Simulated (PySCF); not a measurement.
## Other spins and charges of HNB, quartet at one geometry

Geometry (PBE0/def2-TZVP stationary point for this spin, not checked as a minimum):

```
atom   x (Å)    y (Å)    z (Å)
   B  0.0000   0.0798   0.8638
   N  0.0000  -0.1176  -0.5879
   H  0.0000   0.7790  -1.0947
```

Basis 6-31G; PySCF 2.14.0. Correlated methods freeze the noble-gas cores. R marks a restricted (for open shells ROHF) determinant, U an unrestricted one.

Gaps are energies of the second state less the first, at fixed atoms, for a selection of the levels run; mean-field and cluster levels share one orbital occupation for each state, and full CI takes the lowest of the symmetries tried.

Removing an electron, to the triplet: 6.631 eV at full CI (quartet A'', triplet ion A'', in Cs).

```
   level  gap (eV)  error (meV)
     RHF     7.076          445
    RMP2     6.785          154
    UMP2     6.785          154
   UCCSD     6.718           87
RCCSD(T)     6.647           16
UCCSD(T)     6.647           16
  UCCSDT     6.632            1
  revPBE     7.015          384
  r2SCAN     7.222          591
  B2PLYP     6.907          276
```

Removing an electron, to the quintet: 10.958 eV at full CI (quartet A'', quintet ion A'', in Cs).

| level | gap (eV) | error (meV) |
| --- | --- | --- |
| RHF | 9.902 | -1056 |
| RMP2 | 10.885 | -73 |
| UMP2 | 10.870 | -88 |
| RCCSD | 10.903 | -55 |
| UCCSD | 10.902 | -56 |
| RCCSD(T) | 10.944 | -14 |
| UCCSD(T) | 10.943 | -15 |
| RCCSDT | 10.953 | -5 |
| UCCSDT | 10.952 | -6 |
| PBE | 11.920 | 962 |
| r2SCAN | 11.692 | 734 |
| PBE0 | 11.727 | 769 |
| B3LYP | 11.908 | 950 |
| wB97M-V | 11.770 | 812 |
| B2PLYP | 11.509 | 551 |

Sextet less quartet: 5.030 eV at full CI (quartet A'', sextet A', in Cs).

| level | gap (eV) | error (meV) |
| --- | --- | --- |
| UMP2 | 4.964 | -66 |
| RCCSD | 4.972 | -58 |
| UCCSD | 4.971 | -59 |
| UCCSD(T) | 5.015 | -15 |
| RCCSDT | 5.026 | -4 |
| UCCSDT | 5.024 | -6 |
| PBE | 5.755 | 725 |
| r2SCAN | 5.424 | 394 |
| B3LYP | 5.873 | 843 |
| wB97M-V | 5.870 | 840 |

In so small a basis the reference is far from its limit while semilocal and hybrid functionals are nearer theirs (RPA and double hybrids share much of the reference's basis error), so the functionals' errors here hold much of the reference's basis and frozen-core error, which can add to them or hide them.

Full CI is exact within this basis and frozen core; it isn't the basis-set limit. The frozen core follows each run's orbitals, which can shift R against U totals by a few meV.

Timing: 67 timed runs behind this (inputs of 3 atoms) needed 0.19 s to 24 min of wall time each (median 2.6 s), on one thread of Arm Neoverse N1. Among them: CCSD(T)/6-31G (10 runs), 0.34 to 0.66 s each; CCSDT/6-31G (10 runs), 6.4 to 16 s each. The times give a sense of scale, and aren't a controlled comparison. The hosts were shared with other jobs, which can slow a run.
